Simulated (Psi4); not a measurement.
**CH4N (methyl amino radical): levels of theory compared**

We compute a comparison of 5 runs (UHF/def2-SVP, UBLYP-D4/STO-3G, UGAM/ANO0, UB97-2/6-311G**) of CH4N (methyl amino radical). 

The results are computed with Psi4 1.11.

6 further runs of the same task are left out: 3 that didn't finish, 3 set aside as unsound or not needed.

## 1. The molecule

The species is CH4N (6 atoms), meant as a doublet with charge 0. As SMILES, `C[NH]`. The coordinates come from a PBE0-D4/def2-TZVP relaxation.

Bond lengths: C1–N2 1.430 Å, C1–H3 1.101 Å, C1–H4 1.091 Å, C1–H5 1.101 Å, N2–H6 1.025 Å. Angles: C1–N2–H6 106.9°, N2–C1–H3 111.4°, N2–C1–H4 110.8°, N2–C1–H5 111.7°, H3–C1–H4 108.5°, H3–C1–H5 105.6°, H4–C1–H5 108.6°.

## 2. Energy and gradient at UHF/def2-SVP (run 1)

Contents of input.in:

```
memory 1.6 GB

molecule {
  0 2
  C     -0.12869035    -0.51646215    -0.44843201
  N     -0.53706016     0.79954312     1.87536421
  H     -0.50512379     0.70581271    -2.09003709
  H     -1.34718575    -2.17564169    -0.57390982
  H      1.84985290    -1.12835547    -0.64666428
  H      0.66820716     2.31510348     1.88349003
  units au
  symmetry c1
  no_reorient
  no_com
}

set basis def2-SVP
set reference uhf
set puream true
set e_convergence 1e-09
set d_convergence 1e-08
set scf_type pk
set maxiter 200

E, wfn = gradient('hf', return_wfn=True)
oeprop(wfn, 'MAYER_INDICES', 'LOWDIN_CHARGES', 'WIBERG_LOWDIN_INDICES', title='HF')
```

Run with:

```bash
psi4 -n 1 input.in input.out
```

input.out:

```text
[...]
  Running in c1 symmetry.
[...]
  Nuclear repulsion =   36.269361590304371
[...]
  Multiplicity = 2
[...]
  Nalpha       = 9
  Nbeta        = 8
[...]
    Number of basis functions: 48
[...]
   @UHF iter   1:   -94.43571294154569   -6.55144e-01   6.54151e-03 ADIIS/DIIS
[...]
   @UHF iter  17:   -94.52232847212314   -1.70530e-12   4.53625e-09 DIIS
[...]
   @S^2 Observed:                7.597860331E-01
[...]
  @UHF Final Energy:   -94.52232847212314
   => Energetics <=
    Nuclear Repulsion Energy =             36.2693615903043707
    One-Electron Energy =                -199.0404867013455430
    Two-Electron Energy =                  68.2487966389180229
    Total Energy =                        -94.5223284721231352
  UHF NO Occupations:
  HONO-2 :    7  A 1.9990068
  HONO-1 :    8  A 1.9974270
[...]
  -Total Gradient:
     Atom            X                  Y                   Z
    ------   -----------------  -----------------  -----------------
       1       -0.002733665893     0.002357256625     0.008095561716
       2       -0.006953129335    -0.010523704458    -0.002582354780
       3        0.001160077163     0.001645697821    -0.002814915296
       4       -0.001003090270    -0.000768121886     0.000526463498
       5        0.002956189125     0.000265871406    -0.001773753031
       6        0.006573619210     0.007023000491    -0.001451002108
[...]
```

Wall time 3.9 s (1 thread of Intel Xeon Platinum 8375C at 2.90GHz (Ice Lake), shared host); peak memory 0.19 GiB.

## 3. The charge distribution at UBLYP-D4/STO-3G (ZORA, density fitting, ddCOSMO ethanol) (run 2)

Contents of job.inp:

```
memory 1600 MB

molecule molecule1 {
  0 2
  C     -0.12869035    -0.51646215    -0.44843201
  N     -0.53706016     0.79954312     1.87536421
  H     -0.50512379     0.70581271    -2.09003709
  H     -1.34718575    -2.17564169    -0.57390982
  H      1.84985290    -1.12835547    -0.64666428
  H      0.66820716     2.31510348     1.88349003
  units bohr
  symmetry c1
}

set {
  basis         STO-3G
  reference     uks
  scf_type      df
  relativistic  zora
  ddx           true
  ddx_model     cosmo
  ddx_solvent   ethanol
  ddx_radii_set uff
}

e_tot, wfn = energy("blyp-d4", return_wfn=True)
oeprop(wfn, "NO_OCCUPATIONS", "MBIS_CHARGES", "MAYER_INDICES", "QUADRUPOLE", "DIPOLE")
```

Run with:

```bash
psi4 job.inp job.out -n 1
```

job.out:

```text
[...]
  Running in c1 symmetry.
[...]
  Nuclear repulsion =   36.269361590304371
[...]
  Multiplicity = 2
[...]
  Nalpha       = 9
  Nbeta        = 8
[...]
    Number of basis functions: 14
[...]
   @DF-UKS iter   1:   -93.96236710785203   -9.72679e-01   1.01940e-02 DIIS/ADIIS
[...]
   @DF-UKS iter   8:   -93.97807604248629   -4.27335e-10   2.37025e-07 DIIS
[...]
   @S^2 Observed:                7.518653670E-01
[...]
    Orbital Energies [Eh]
    ---------------------
    Alpha Occupied:
       1A    -13.813066     2A     -9.786853     3A     -0.756384
       4A     -0.547108     5A     -0.370283     6A     -0.347800
       7A     -0.309393     8A     -0.136737     9A     -0.125840
    Alpha Virtual:
      10A      0.323463    11A      0.378351    12A      0.382752
      13A      0.424946    14A      0.433741
    Beta Occupied:
       1A    -13.800762     2A     -9.787662     3A     -0.725934
[...]
  @DF-UKS Final Energy:   -93.97807604248629
   => Energetics <=
    Nuclear Repulsion Energy =             36.2693615903043707
    One-Electron Energy =                -198.4630329245856046
    Two-Electron Energy =                  82.0017897973723962
    DFT Exchange-Correlation Energy =     -13.7786833780795277
    Empirical Dispersion Energy =          -0.0040169448684691
    VV10 Nonlocal Energy =                  0.0000000000000000
    DD Solvation Energy =                 -0.0034941826294347
    Total Energy =                        -93.9780760424862933
[...]
```

Wall time 17 s (1 thread of Intel Xeon Platinum 8375C at 2.90GHz (Ice Lake), shared host); peak memory 0.46 GiB.

Atomic charges (e):

```csv
atom,MBIS
C1,-0.220
N2,-0.330
H3,+0.113
H4,+0.102
H5,+0.112
H6,+0.223
```

Runs 3 to 4 aren't shown in full; the table further down has their settings and results.

## 4. Energy and one-electron properties at UB97-2/6-311G(d,p) (density fitting) (run 5)

Contents of job.json:

```json
{
 "schema_name": "qcschema_input",
 "schema_version": 1,
 "molecule": {
  "schema_name": "qcschema_molecule",
  "schema_version": 2,
  "symbols": ["C", "N", "H", "H", "H", "H"],
  "geometry": [-0.12869035, -0.51646215, -0.44843201, -0.53706016, 0.79954312, 1.87536421, -0.50512379, 0.70581271, -2.09003709, -1.34718575, -2.17564169, -0.57390982, 1.8498529, -1.12835547, -0.64666428, 0.66820716, 2.31510348, 1.88349003],
  "molecular_charge": 0,
  "molecular_multiplicity": 2,
  "fix_symmetry": "c1"
 },
 "driver": "energy",
 "model": {
  "method": "b97-2",
  "basis": "6-311G**"
 },
 "keywords": {
  "reference": "uks",
  "scf_type": "mem_df",
  "e_convergence": 0.0001,
  "scf_properties": ["MULLIKEN_CHARGES", "DIPOLE"]
 }
}
```

Run with:

```bash
psi4 --qcschema job.json -n 1 --memory 1600MB
```

stdout:

```text
[...]
  Running in c1 symmetry.
[...]
  Nuclear repulsion =   36.269361590304371
[...]
  Multiplicity = 2
[...]
  Nalpha       = 9
  Nbeta        = 8
[...]
    Number of basis functions: 60
[...]
   @DF-UKS iter   1:   -95.00648958109136   -3.75257e-01   9.78993e-03 DIIS/ADIIS
[...]
   @DF-UKS iter   9:   -95.18091673454541   -6.03251e-09   2.93845e-07 DIIS
[...]
   @S^2 Observed:                7.539603949E-01
[...]
  @DF-UKS Final Energy:   -95.18091673454541
   => Energetics <=
    Nuclear Repulsion Energy =             36.2693615903043707
    One-Electron Energy =                -199.4795318983463517
    Two-Electron Energy =                  79.0361267723336596
    DFT Exchange-Correlation Energy =     -11.0068731988370700
    Empirical Dispersion Energy =           0.0000000000000000
    VV10 Nonlocal Energy =                  0.0000000000000000
    Total Energy =                        -95.1809167345454057
[...]
 Multipole Moments:
 ------------------------------------------------------------------------------------
     Multipole            Electronic (a.u.)      Nuclear  (a.u.)        Total (a.u.)
 ------------------------------------------------------------------------------------
 L = 1.  Multiply by 2.5417464519 to convert [e a0] to [Debye]
 Dipole X            :         -0.4035893            0.8852400            0.4816507
 Dipole Y            :          0.5825231           -0.4528197            0.1297033
 Dipole Z            :          1.3892337           -1.9943435           -0.6051098
 Magnitude           :                                                    0.7841991
[...]
```

The result, in JSON:

```text
{
 "driver": "energy",
 "model": {
  "method": "b97-2",
  "basis": "6-311G**"
 },
 "success": true,
 "return_result": -95.1809167345454,
 "properties": {
  "calcinfo_nbasis": 60,
  "calcinfo_nmo": 60,
  "calcinfo_nalpha": 9,
  "calcinfo_nbeta": 8,
  "calcinfo_natom": 6,
  "nuclear_repulsion_energy": 36.26936159030437,
  "return_energy": -95.1809167345454,
  "scf_one_electron_energy": -199.47953189834635,
  "scf_two_electron_energy": 79.03612677233366,
  "scf_xc_energy": -11.00687319883707,
  "scf_dipole_moment": [0.4816507095170131, 0.12970334179852538, -0.6051098187976605],
  "scf_total_energy": -95.1809167345454,
  "scf_iterations": 9
 }
}
```

Run time: 10 s. Hardware: 1 thread of Intel Xeon Platinum 8375C at 2.90GHz (Ice Lake), shared host; peak memory 0.42 GiB.

Atomic charges (e):

```csv
atom,Mulliken
C1,-0.233
N2,-0.306
H3,+0.120
H4,+0.127
H5,+0.119
H6,+0.172
```

## 5. Overview of the runs

```csv
run,level,task,integrals,energy (Eh),dipole moment (D),HOMO energy (eV),LUMO energy (eV),wall time
1,UHF/def2-SVP,gradient,pk,-94.522328,2.02,-11.26,4.03,3.9 s
2,"UBLYP-D4/STO-3G (ZORA, density fitting, ddCOSMO ethanol)",properties,df,-93.978076,1.91,-3.06,-0.42,17 s
3,"UBLYP-D4/STO-3G (density fitting, ddCOSMO ethanol)",properties,df,-93.922664,1.91,-3.05,-0.41,11 s
4,UGAM/ANO0 (density fitting),energy,df,-95.233121,1.87,-5.71,-3.02,12 s
5,UB97-2/6-311G** (density fitting),properties,mem_df,-95.180917,1.99,-7.18,-2.24,10 s
```

## 6. Results

| quantity | value |
| --- | --- |
| run 5: total energy | -95.18092 Eh |
| run 5: dipole moment | 1.99 D |
| run 5: HOMO energy (highest over α and β) | -7.18 eV |
| run 5: LUMO energy (lowest over α and β) | -2.24 eV |
| run 5: ⟨S²⟩ | 0.754 |

What this shows: The dipole moment (its size) runs from 1.87 D (UGAM/ANO0) to 2.02 D (UHF/def2-SVP). The two ends differ in method and basis. Totals of different functionals can't be ranked against each other. In runs 2, 3 the basis is minimal, so the values are rough. All runs together took 54 s, the longest 17 s.
